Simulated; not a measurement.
We consider antifluorite Na2Se, described by G0W0@PBEsol (unnamed code hard PAW, contour deformation).

The same calculation (at the measured cell, 26.307 Å³/atom) with different numerical settings; throughout: k mesh 2×2×2:

```
run  response cutoff (eV)  empty bands  quasiparticle gap on the mesh (eV)  quasiparticle gap at Γ (eV)  rough time
---  --------------------  -----------  ----------------------------------  ---------------------------  ----------
1                     100          329                               3.041                        3.041   10 core-s
2                     150          605                               3.106                        3.106   30 core-s
3                     200          931                               3.132                        3.132  100 core-s
4                     250         1301                               3.148                        3.148  4 core-min
5                     300         1711                               3.157                        3.157  6 core-min
```

In the column quasiparticle gap on the mesh (eV) the first row differs from the last by -0.116 and the next to last by -0.009.

The last row is no converged limit: other settings stay fixed.

Spin–orbit coupling is not included.
